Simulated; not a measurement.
Consider the isomerisation: `F/C=C/C(F)F` → `FCC=C(F)F`.

Calculated with an electronic-structure code (gas phase, PBE0-D4/def2-TZVP geometries, no zero-point term in ΔE). CCSD(T)/CBS is the MP2 limit (def2-TZVPP, def2-QZVPP) plus CCSD(T) − MP2 in def2-TZVPP, frozen cores. Functionals use def2-TZVPP. B3LYP here is the variant with VWN-RPA as its local correlation; programs differ in this. One conformer a species, not always the lowest.

```json
{"level": "LDA (SPW92)", "ΔE (kJ/mol)": "5.4"}
{"level": "r2SCAN-D4", "ΔE (kJ/mol)": "9.4"}
{"level": "B3LYP-D4", "ΔE (kJ/mol)": "11.5"}
{"level": "PBE-QIDH", "ΔE (kJ/mol)": "10.9"}
{"level": "r2SCAN", "ΔE (kJ/mol)": "9.3"}
{"level": "B3LYP", "ΔE (kJ/mol)": "11.2"}
{"level": "BHLYP", "ΔE (kJ/mol)": "13.9"}
{"level": "MP2/CBS(def2)", "ΔE (kJ/mol)": "13.3"}
```

Problem. What does CCSD(T)/CBS give? (An estimate is asked.)

Solution. Computed: +15.2 kJ/mol. The listed levels differ from it by -9.8, -5.8, -3.7, -4.3, -5.9, -4.0, -1.3, -1.9 kJ/mol.

Problem. What do rigid-rotor, harmonic-oscillator terms from PBE0-D4/def2-TZVP frequencies (298.15 K, 1 bar) make of the CCSD(T)/CBS value? (An estimate is asked.)

Solution. Computed: ΔZPE = +0.6 kJ/mol, ΔH = +15.8 kJ/mol, ΔS = 2 J/(mol·K), ΔG = +15.1 kJ/mol.

Largest T1 diagnostic among the species: 0.012.

Leaving LDA and LC-ωPBE aside and taking each functional with its dispersion term where it has one, the values, not all of them listed here, spread over 7.0 kJ/mol, from PBE-D4 to BHLYP-D4. From BLYP to BHLYP (50 % exact exchange), in def2-TZVPP and without D4, ΔE moves by +3.6 kJ/mol.

CCSD(T)/CBS has its own doubt, a few kJ/mol and more with outer-core shells, so smaller differences from it don't rank the levels.

Wall-clock times of runs on species here (9 atoms): LC-wPBE/def2-TZVPP single point, 1.6 s; BHLYP-D4/def2-TZVPP single point (2 runs), 1.8 s each; B3LYP-D4/def2-TZVPP single point (2 runs), 2.5 to 3.2 s each; r2SCAN-D4/def2-TZVPP single point (2 runs), 2.8 to 3.1 s each; PBE0-D4/def2-TZVP relaxation (2 runs), 17 to 18 s each; CCSD(T)/def2-TZVPP single point (2 runs), 90 s to 2 min each. They ran on 4 threads of Arm Neoverse V2 or Intel Xeon Platinum 8488C. The hosts were shared, and the program was a development build.
